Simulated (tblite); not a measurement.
# GFN2-xTB run of CH6AlO− ([Al(OMe)H3]-)

What is the energy change on altering one bond length of CH6AlO− ([Al(OMe)H3]-) at GFN2-xTB? The job is set up through a Python script.

The results are computed with tblite 0.8.0.

6 further runs of the same task are left out: 6 set aside as unsound or not needed.

**1. Starting point**

CH6AlO− has 9 atoms, charge -1, and is taken as a singlet. SMILES: `[H][Al-]([H])([H])[O]C`. The shape comes from GFN2-xTB, which is rough for such elements, and wasn't checked as a minimum.

Bond lengths: Al1–O2 1.696 Å, O2–C3 1.367 Å, C3–H4 1.102 Å, C3–H5 1.103 Å, C3–H6 1.102 Å, Al1–H7 1.620 Å, Al1–H8 1.620 Å, Al1–H9 1.621 Å. Some angles: Al1–O2–C3 179.7°, O2–Al1–H7 107.8°, O2–Al1–H8 107.8°, O2–Al1–H9 107.7°, O2–C3–H4 111.5°, O2–C3–H5 111.3°, O2–C3–H6 111.5°, H7–Al1–H8 111.2°, H7–Al1–H9 111.0°, H8–Al1–H9 111.2°.

**2. Energy and gradient at GFN2-xTB**

start.xyz reads:

```xyz
9
[Al(OMe)H3]-
Al    -0.377710     0.597980    -1.344420
O      0.047810    -0.068220     0.156540
C      0.384600    -0.606890     1.366800
H     -0.002500    -1.633440     1.473170
H     -0.025740    -0.011280     2.199620
H      1.477960    -0.650180     1.498460
H      0.989760     0.885780    -2.164290
H     -1.191620     1.969960    -1.065090
H     -1.302560    -0.483700    -2.120800
```

run.py reads:

```python
import json
import numpy as np
from tblite.interface import Calculator
from tblite.interface import symbols_to_numbers

symbols = list(map(str, np.loadtxt("start.xyz", skiprows=2, usecols=0, dtype=str, ndmin=1)))
numbers = np.array(symbols_to_numbers(symbols))
positions = np.loadtxt("start.xyz", skiprows=2, usecols=(1, 2, 3), ndmin=2) / 0.52917721

calculator = Calculator("GFN2-xTB", numbers, positions, charge=-1, uhf=0)
calculator.set("verbosity", 0)
calculator.set("accuracy", 0.1)
calculator.add("spin-polarization", 1.0)
result = calculator.singlepoint()

print(f"E(total): {result.get('energy') * 627.5095:.8f} kcal/mol")
eps = np.atleast_2d(result.get("orbital-energies")) * 27.211386
occ = np.atleast_2d(result.get("orbital-occupations"))
filled = occ.sum(axis=0) if eps.shape[0] == 1 else occ[0]
homo = np.nonzero(filled > 0.5)[0].max()
print("  MO   occupation   energy/eV")
for i in range(max(0, homo - 4), min(eps.shape[1], homo + 5)):
    print(f"{i + 1:4d} {filled[i]:10.4f} {eps[0, i]:12.4f}")
mu = result.get("dipole") * 2.541746
print(f"Dipole moment: {np.linalg.norm(mu):.4f} D, components " + " ".join(f"{c:.4f}" for c in mu))
q = result.get("charges")
g = result.get("gradient")
print("atom     charge      dE/dx        dE/dy        dE/dz   (Eh/bohr)")
for i, s in enumerate(symbols):
    print(f"{s:<2}{i + 1:<3} {q[i]:9.4f} {g[i, 0]:12.7f} {g[i, 1]:12.7f} {g[i, 2]:12.7f}")
print(f"gradient norm {np.linalg.norm(g):.6f} Eh/bohr")
out = {k: np.asarray(result.get(k)).tolist() for k in ("energy", "gradient", "charges", "dipole", "orbital-energies", "orbital-occupations")}
out.update(symbols=symbols, positions=(positions * 0.529177210903).tolist())
json.dump(out, open("results.json", "w"))
```

Launch:

```console
python run.py
```

Output:

```text
E(total): -6671.10366598 kcal/mol
  MO   occupation   energy/eV
   6     1.0000      -6.9139
   7     1.0000      -6.5986
   8     1.0000      -6.5972
   9     1.0000      -4.9454
  10     1.0000      -4.9418
  11     0.0000       2.4278
  12     0.0000       2.4387
  13     0.0000       2.4480
  14     0.0000       5.4144
Dipole moment: 7.6603 D, components 1.8999 -3.0023 6.7865
atom     charge      dE/dx        dE/dy        dE/dz   (Eh/bohr)
Al1      0.2795   -0.0000962    0.0003340    0.0000860
O 2     -0.4005    0.0000121    0.0001157   -0.0000359
C 3      0.0927    0.0003292   -0.0003884   -0.0003264
H 4     -0.0103   -0.0000577   -0.0000926    0.0000557
H 5     -0.0105   -0.0002742    0.0003173    0.0002567
H 6     -0.0103    0.0000189    0.0000160    0.0000076
H 7     -0.3136   -0.0000508   -0.0000958   -0.0000190
H 8     -0.3130    0.0000745   -0.0001091    0.0000020
H 9     -0.3139    0.0000441   -0.0000971   -0.0000267
gradient norm 0.000899 Eh/bohr
```

Wall time 0.19 s (1 thread of Intel Xeon at 2.70GHz, shared host).

**3. The distorted shape**

script.py reads:

```python
# GFN2-xTB energy and gradient
import json
import numpy as np
from tblite.interface import Calculator

symbols = ["Al", "O", "C", "H", "H", "H", "H", "H", "H"]
numbers = np.array([13, 8, 6, 1, 1, 1, 1, 1, 1])
positions = np.array([  # bohr
    [-1.101376, 1.048443, -2.308195],
    [-0.297260, -0.210493, 0.528209],
    [0.339181, -1.228432, 2.815269],
    [-0.392332, -3.168330, 3.016279],
    [-0.436249, -0.102892, 4.389070],
    [2.405332, -1.310238, 3.064070],
    [1.870375, 1.673882, -4.089915],
    [-2.639443, 3.641109, -1.780337],
    [-2.849089, -0.995636, -3.775340],
])

tb = Calculator("GFN2-xTB", numbers, positions, charge=-1, uhf=0)
tb.set("accuracy", 0.1)
tb.add("spin-polarization", 1.0)
wfn = tb.singlepoint()

print(f"total energy: {wfn.get('energy'):.8f} Eh")
eps = np.atleast_2d(wfn.get("orbital-energies")) * 27.211386
occ = np.atleast_2d(wfn.get("orbital-occupations"))
filled = occ.sum(axis=0) if eps.shape[0] == 1 else occ[0]
homo = np.nonzero(filled > 0.5)[0].max()
print("  MO   occupation   energy/eV")
for i in range(max(0, homo - 4), min(eps.shape[1], homo + 5)):
    print(f"{i + 1:4d} {filled[i]:10.4f} {eps[0, i]:12.4f}")
mu = wfn.get("dipole") * 2.541746
print(f"Dipole moment: {np.linalg.norm(mu):.4f} D, components " + " ".join(f"{c:.4f}" for c in mu))
q = wfn.get("charges")
g = wfn.get("gradient")
print("atom     charge      dE/dx        dE/dy        dE/dz   (Eh/bohr)")
for i, s in enumerate(symbols):
    print(f"{s:<2}{i + 1:<3} {q[i]:9.4f} {g[i, 0]:12.7f} {g[i, 1]:12.7f} {g[i, 2]:12.7f}")
print(f"gradient norm {np.linalg.norm(g):.6f} Eh/bohr")
out = {k: np.asarray(wfn.get(k)).tolist() for k in ("energy", "gradient", "charges", "dipole", "orbital-energies", "orbital-occupations")}
out.update(symbols=symbols, positions=(positions * 0.529177210903).tolist())
json.dump(out, open("results.json", "w"))
```

Launch:

```console
python script.py
```

Output:

```text
------------------------------------------------------------
  cycle        total energy    energy error   density error
------------------------------------------------------------
      1     -10.47389849110  -1.0550163E+01   2.4786740E-01
      2     -10.60288507990  -1.2898659E-01   1.4126532E-01
      3     -10.62152216764  -1.8637088E-02   6.2614794E-02
      4     -10.62537622953  -3.8540619E-03   3.4715227E-02
      5     -10.62540705978  -3.0830249E-05   1.0737337E-02
      6     -10.62597453121  -5.6747143E-04   4.8470681E-03
      7     -10.62600704209  -3.2510883E-05   1.1798278E-03
      8     -10.62600616753   8.7455519E-07   4.7480602E-04
      9     -10.62600760424  -1.4367042E-06   1.3641133E-04
     10     -10.62600756782   3.6419484E-08   1.1352836E-04
     11     -10.62600769270  -1.2488023E-07   2.1513109E-05
     12     -10.62600769847  -5.7752825E-09   2.8953988E-06
     13     -10.62600769853  -6.0181193E-11   5.1361592E-07
------------------------------------------------------------

 total:                                   0.005 sec
total energy: -10.62600770 Eh
  MO   occupation   energy/eV
   6     1.0000      -6.9258
   7     1.0000      -6.7260
   8     1.0000      -6.7170
   9     1.0000      -5.1332
  10     1.0000      -4.9482
  11     0.0000       2.0548
  12     0.0000       2.2348
  13     0.0000       2.2619
  14     0.0000       5.0685
Dipole moment: 7.5304 D, components 2.0877 -2.9368 6.6123
atom     charge      dE/dx        dE/dy        dE/dz   (Eh/bohr)
Al1      0.2890   -0.0111092   -0.0018023    0.0062773
O 2     -0.3962    0.0005689   -0.0009461    0.0023553
C 3      0.0913   -0.0004760   -0.0000798   -0.0009488
H 4     -0.0084   -0.0000612   -0.0002524    0.0001939
H 5     -0.0086   -0.0002665    0.0003104    0.0004737
H 6     -0.0075    0.0002976   -0.0000216    0.0001026
H 7     -0.3705    0.0141798    0.0029962   -0.0087395
H 8     -0.2941   -0.0014925    0.0011753    0.0007102
H 9     -0.2950   -0.0016409   -0.0013798   -0.0004246
gradient norm 0.021677 Eh/bohr
```

Run time: 0.18 s. Hardware: 1 thread of Intel Xeon at 2.70GHz, shared host.

**4. Summary of results**

At GFN2-xTB:

```
                                                          quantity         value
                                         first shape: total energy  -10.63108 Eh
                                          first shape: HOMO energy      -4.94 eV
                                          first shape: LUMO energy       2.43 eV
                                        first shape: HOMO–LUMO gap       7.37 eV
                             first shape: largest force on an atom    0.031 eV/Å
                                     distorted shape: total energy  -10.62601 Eh
                                      distorted shape: HOMO energy      -4.95 eV
                                      distorted shape: LUMO energy       2.05 eV
                                    distorted shape: HOMO–LUMO gap       7.00 eV
                         distorted shape: largest force on an atom    0.870 eV/Å
energy change with the Al1–H7 bond stretched from 1.620 to 1.863 Å      0.138 eV
```

What this shows: With the Al1–H7 bond stretched from 1.620 to 1.863 Å the energy rises by 0.14 eV (3.2 kcal/mol). 
